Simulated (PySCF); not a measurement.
Molecule: 2-Chlorothiophene, C4H3ClS.

Cartesian coordinates in Å; atom numbers follow the order of the lines, from 1:
```xyz
9

Cl    2.731    0.622   -1.024
C     1.133    0.387   -0.461
C     0.593   -0.769    0.041
C    -0.770   -0.595    0.411
C    -1.227    0.675    0.182
S    -0.006    1.685   -0.486
H     1.158   -1.696    0.135
H    -1.390   -1.387    0.831
H    -2.221    1.078    0.371
```

Spin–spin couplings on one PBE0-D3(BJ)/def2-SVP geometry, PySCF 2.14.0 with density-fitted response routines, gas phase, non-relativistic, equivalent pairs averaged; isotopes ¹³C, ¹H, ³³S; functional B3LYP.

**Question.** How do the couplings (Hz) change with the basis set? Times are CPU seconds on shared hosts with different chips, so compare them loosely. Far from the basis limit: pcJ-0, 6-31G*, def2-TZVP, cc-pVTZ.

**Answer.** 
```
basis set  functions  ¹J(C5,H9)  ¹J(C3,H7)  ¹J(C4,H8)  ¹J(C2,C3)  ¹J(C3,C4)  ¹J(C4,C5)  ¹J(C2,S6)  core-s
    pcJ-0         95      179.8      168.1      164.1       58.2       53.4       52.3      -38.6      12
   6-31G*         98      190.1      173.2      169.7       95.3       82.4       85.5      -10.8      14
    pcJ-1        200      200.5      181.6      178.9       83.1       64.5       72.3      -21.9      33
def2-TZVP        216      188.9      172.2      169.5       81.6       63.5       70.4      -18.9      42
  cc-pVTZ        230      180.9      163.0      161.1       94.5       64.0       79.3      -20.0      47
```

The Fermi-contact term samples the wavefunction at the nucleus, which is why sets with added tight s functions (names with J) are made for couplings.

Hardware for the timed runs behind this: one thread of Arm Neoverse V2 (where recorded). Some machines were shared with other jobs.
